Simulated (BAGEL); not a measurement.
# One shape, several levels: CH4MgO (SMILES C[O][MgH])

Aim: a comparison of 4 runs (B3LYP/6-31G*, B3LYP/aug-cc-pVDZ, PBE0/aug-cc-pVDZ, RI-MP2/aug-cc-pVDZ) of CH4MgO. 

The results are computed with BAGEL 1.2.2.

27 further runs of the same task are left out: 1 that didn't finish, 26 set aside as unsound or not needed.

## 1. The molecule

The species is CH4MgO (7 atoms), meant as a singlet with charge 0. SMILES: `C[O][MgH]`. Geometry: relaxed at PBE0-D4/def2-TZVP.

Bond lengths: C1–O2 1.376 Å, O2–Mg3 1.763 Å, C1–H4 1.100 Å, C1–H5 1.100 Å, C1–H6 1.100 Å, Mg3–H7 1.690 Å. Angles: C1–O2–Mg3 180.0°, O2–C1–H4 111.8°, O2–C1–H5 111.8°, O2–C1–H6 111.8°, O2–Mg3–H7 180.0°, H4–C1–H5 107.0°, H4–C1–H6 107.0°, H5–C1–H6 107.0°.

## 2. A single-point energy at B3LYP/6-31G(d) (density fitting with qzvpp-jkfit, spherical functions) (run 1)

File calc.json:

```json
{ "bagel" : [

{
  "title" : "molecule",
  "basis" : "6-31gs.json",
  "df_basis" : "qzvpp-jkfit",
  "angstrom" : "true",
  "geometry" : [
    { "atom" : "C", "xyz" : [   -0.635000,    0.951300,   -0.089400 ] },
    { "atom" : "O", "xyz" : [    0.128300,   -0.189100,    0.009300 ] },
    { "atom" : "Mg", "xyz" : [    1.107300,   -1.649800,    0.135000 ] },
    { "atom" : "H", "xyz" : [   -0.913300,    1.167900,   -1.131200 ] },
    { "atom" : "H", "xyz" : [   -0.101600,    1.834300,    0.291900 ] },
    { "atom" : "H", "xyz" : [   -1.570400,    0.867800,    0.483200 ] },
    { "atom" : "H", "xyz" : [    2.046100,   -3.050400,    0.255500 ] }
  ]
},
{
  "title" : "ks",
  "xc_func" : "b3lyp"
},
{
  "title" : "print",
  "file" : "orbitals.molden",
  "orbitals" : "true"
}

]}
```

The basis set 6-31G* is read from a file made from the Basis Set Exchange's data (not shown).

The run is started by

```
BAGEL_NUM_THREADS=1 BAGEL calc.json > calc.out
```

Output:

```text
* using 1 threads per process

  ===============================================================
  ===============================================================

  *** Geometry ***

[... 20 lines left out ...]
    * Removing 10985 points whose weight is below 1.00e-10
[... 2 lines left out ...]
  === Nuclear Repulsion ===
    86.2505543139

       - DIIS with orbital gradients will be used.

  === KS iteration (b3lyp / 6-31gs.json) ===
      0       -294.54925486          0.18967407           0.17
      1       -291.62679784          0.11587560           0.17
      2       -296.19024592          0.25325185           0.17
[... 16 lines of this table left out ...]
     19       -315.82629294          0.00000000           0.18
    * SCF iteration converged.

    * Permanent dipole moment:
           (    0.097763,    -0.146225,     0.012710) a.u.

    * METHOD: KS                                   3.85

    * METHOD: PRINT                                0.01

  ===============================================================
```

Wall time 4.2 s (1 thread of Arm Neoverse V1, shared host); peak memory 0.26 GiB.

## 3. A single-point energy at B3LYP/aug-cc-pVDZ (density fitting with qzvpp-jkfit) (run 2)

File input.json:

```json
{ "bagel" : [

{
  "title" : "molecule",
  "basis" : "aug-cc-pvdz.json",
  "df_basis" : "qzvpp-jkfit",
  "angstrom" : true,
  "geometry" : [
    { "atom" : "C", "xyz" : [      -0.635000,       0.951300,      -0.089400 ] },
    { "atom" : "O", "xyz" : [       0.128300,      -0.189100,       0.009300 ] },
    { "atom" : "Mg", "xyz" : [       1.107300,      -1.649800,       0.135000 ] },
    { "atom" : "H", "xyz" : [      -0.913300,       1.167900,      -1.131200 ] },
    { "atom" : "H", "xyz" : [      -0.101600,       1.834300,       0.291900 ] },
    { "atom" : "H", "xyz" : [      -1.570400,       0.867800,       0.483200 ] },
    { "atom" : "H", "xyz" : [       2.046100,      -3.050400,       0.255500 ] }
  ]
},

{
  "title" : "ks",
  "xc_func" : "b3lyp"
},

{
  "title" : "print",
  "file" : "orbitals.molden",
  "orbitals" : true
}

]}
```

The basis set aug-cc-pVDZ is read from a file made from the Basis Set Exchange's data (not shown).

The run is started by

```
BAGEL_NUM_THREADS=1 BAGEL input.json > input.out
```

Output:

```text
* using 1 threads per process

  ===============================================================
  ===============================================================

  *** Geometry ***

[... 20 lines left out ...]
    * Removing 10985 points whose weight is below 1.00e-10
[... 2 lines left out ...]
  === Nuclear Repulsion ===
    86.2505543139

       - DIIS with orbital gradients will be used.

  === KS iteration (b3lyp / aug-cc-pvdz.json) ===
      0       -294.06318936          0.11090953           0.34
      1       -290.06290981          0.12372572           0.33
      2       -299.56695140          0.11726782           0.33
[... 12 lines of this table left out ...]
     15       -315.86145800          0.00000000           0.31
    * SCF iteration converged.

    * Permanent dipole moment:
           (    0.012779,    -0.019340,     0.001763) a.u.

    * METHOD: KS                                   5.72

    * METHOD: PRINT                                0.03

  ===============================================================
```

Run time: 6 s. Hardware: 1 thread of Arm Neoverse V1, shared host; peak memory 0.46 GiB.

Run 3 isn't shown in full; the table further down has it.

## 4. A single-point energy at RI-MP2/aug-cc-pVDZ (density fitting with qzvpp-jkfit) (run 4)

File calc.json:

```json
{ "bagel": [

{
  "title": "molecule",
  "basis": "aug-cc-pvdz.json",
  "df_basis": "qzvpp-jkfit",
  "angstrom": true,
  "geometry": [
    { "atom": "C", "xyz": [   -0.635000,    0.951300,   -0.089400 ] },
    { "atom": "O", "xyz": [    0.128300,   -0.189100,    0.009300 ] },
    { "atom": "Mg", "xyz": [    1.107300,   -1.649800,    0.135000 ] },
    { "atom": "H", "xyz": [   -0.913300,    1.167900,   -1.131200 ] },
    { "atom": "H", "xyz": [   -0.101600,    1.834300,    0.291900 ] },
    { "atom": "H", "xyz": [   -1.570400,    0.867800,    0.483200 ] },
    { "atom": "H", "xyz": [    2.046100,   -3.050400,    0.255500 ] }
  ]
},
{
  "title": "hf",
  "charge": 0
},
{
  "title": "mp2",
  "charge": 0,
  "ncore": 3
}

]}
```

The basis set aug-cc-pVDZ is read from a file made from the Basis Set Exchange's data (not shown).

The run is started by

```
BAGEL_NUM_THREADS=1 BAGEL calc.json > calc.out
```

Output:

```text
* using 1 threads per process

  ===============================================================
  ===============================================================

  *** Geometry ***

[... 31 lines left out ...]
    * SCF iteration converged.
[... 1 line left out ...]
    * Permanent dipole moment:
[... 2 lines left out ...]
    * METHOD: HF                                   0.62

  *** RHF ***

  === Nuclear Repulsion ===
    86.2505543139

      * DIIS with orbital gradients will be used.

  === RHF iteration (aug-cc-pvdz.json) ===
      0       -314.69232962          0.00000000           0.04
    * SCF iteration converged.

    * Permanent dipole moment:
           (    0.037389,    -0.056109,     0.004941) a.u.

  === DF-MP2 calculation ===

    * freezing 3 orbitals
    * 3-index integral transformation done
    * assembly done

      MP2 correlation energy:   -0.3998165500      0.04

      MP2 total energy:       -315.0921461711

    * METHOD: MP2                                  0.13

  ===============================================================
```

Run time: 1 s. Hardware: 1 thread of Arm Neoverse V1, shared host; peak memory 0.1 GiB.

## 5. All runs side by side

```csv
run,level,frozen core orbitals,energy (Eh),dipole moment (D),HOMO energy (eV),LUMO energy (eV),wall time
1,"B3LYP/6-31G* (density fitting with qzvpp-jkfit, spherical functions)",–,-315.826293,0.45,-6.64,-0.65,4.2 s
2,B3LYP/aug-cc-pVDZ (density fitting with qzvpp-jkfit),–,-315.861458,0.06,-6.87,-0.95,6 s
3,PBE0/aug-cc-pVDZ (density fitting with qzvpp-jkfit),–,-315.594881,0.03,-7.08,-0.69,5.7 s
4,RI-MP2/aug-cc-pVDZ (density fitting with qzvpp-jkfit),3,-315.092146,–,–,–,1 s
```

## 6. Summary of results

| quantity | value |
| --- | --- |
| run 4: total energy | -315.09215 Eh |
| run 4: correlation energy (3 core orbitals frozen) | -399.8 mEh |

**Reading.** Over runs 1, 2, 3 the dipole moment (its size) runs from 0.03 D (PBE0/aug-cc-pVDZ) to 0.45 D (B3LYP/6-31G*). The two ends differ in method and basis. Over runs 1, 2, 3 the HOMO–LUMO gap runs from 5.92 eV (B3LYP/aug-cc-pVDZ) to 6.39 eV (PBE0/aug-cc-pVDZ). Totals of different functionals can't be ranked against each other. All runs together took 17 s, the longest 6 s.
